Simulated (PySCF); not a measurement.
Compound: C4H5NO.
Numbering: `[NH2:1][c:2]1[cH:3][cH:4][o:5][cH:6]1` (hydrogens: H7, H8 on N1; H9 on C3; H10 on C4; H11 on C6)

Method: CAM-B3LYP/6-31G* geometry optimisation, gas phase in PySCF 2.14.0; density fitting, grid level 1; the optimiser is geomeTRIC in internal coordinates, started from a GFN2-xTB structure.

Step 0: E = -7761.3113 eV
```
atom  x, y, z in Å  |  force x, y, z in eV/Å
N1      1.6359   -0.0128    0.3599    0.174   0.114   0.175
C2      0.2627   -0.0204    0.1631   -0.408  -0.438   0.195
C3     -0.5278    1.0732   -0.2922   -0.361  -0.161   0.021
C4     -1.8180    0.6472   -0.2449    0.346   0.410  -0.135
O5     -1.8925   -0.6136    0.1984   -0.456  -0.119  -0.008
C6     -0.6250   -1.0213    0.4447    0.736   0.191  -0.030
H7      2.0531   -0.9312    0.3842    0.143  -0.014  -0.087
H8      2.1291    0.6205   -0.2516    0.132  -0.090  -0.088
H9     -0.1716    2.0338   -0.6039    0.072   0.368  -0.104
H10    -2.7387    1.1365   -0.4939   -0.297   0.025  -0.041
H11    -0.4886   -2.0151    0.8192   -0.081  -0.287   0.103
```

Step 1: E = -7761.3362 eV
```
atom  x, y, z in Å  |  force x, y, z in eV/Å
N1      1.6494    0.0065    0.3725    0.094  -0.014   0.020
C2      0.2626   -0.0190    0.1844    0.075   0.045  -0.084
C3     -0.5329    1.0846   -0.2767    0.062   0.073  -0.022
C4     -1.8168    0.6573   -0.2550   -0.097  -0.096   0.037
O5     -1.8933   -0.6159    0.1823    0.041  -0.003   0.000
C6     -0.6125   -1.0254    0.4426   -0.152  -0.029   0.040
H7      2.0698   -0.9143    0.4099   -0.041   0.009   0.021
H8      2.1353    0.5684   -0.3158   -0.051   0.005   0.001
H9     -0.1773    2.0614   -0.5758   -0.006  -0.029   0.021
H10    -2.7578    1.1233   -0.5067    0.041   0.017  -0.011
H11    -0.5080   -2.0301    0.8213    0.034   0.021  -0.024
```

Question: Estimate the geometry and energy of step 2. (The exact step hangs on the optimiser's Hessian estimate; all steps are aligned on step 1, rigid shifts and turns removed.)

Answer: E = -7761.3371 eV, largest force 0.107 eV/Å
```
atom  x, y, z in Å  |  force x, y, z in eV/Å
N1      1.6508    0.0063    0.3737    0.022   0.021   0.010
C2      0.2643   -0.0163    0.1815   -0.046  -0.015  -0.015
C3     -0.5332    1.0867   -0.2772    0.003  -0.026   0.004
C4     -1.8171    0.6547   -0.2538   -0.058   0.010  -0.003
O5     -1.8941   -0.6183    0.1826    0.094   0.051  -0.005
C6     -0.6127   -1.0223    0.4425   -0.031  -0.044   0.022
H7      2.0643   -0.9167    0.4168   -0.005  -0.002   0.008
H8      2.1338    0.5624   -0.3207    0.003  -0.002  -0.007
H9     -0.1800    2.0644   -0.5732   -0.007   0.002   0.004
H10    -2.7558    1.1228   -0.5070    0.005   0.014  -0.009
H11    -0.5018   -2.0269    0.8177    0.020  -0.008  -0.009
```

The energy changes by -0.0009 eV. The first-order estimate −F·Δx gives -0.0019 eV and the mean of the old and new forces, exact on a quadratic surface, -0.0009 eV. The step makes an angle of 69° with the force vector and moves no atom by more than 0.009 Å.

The cost below is that of the whole optimisation. Time: 22 s of wall time; peak memory 0.51 GiB. Hardware: Arm Neoverse V2, one thread (shared host).
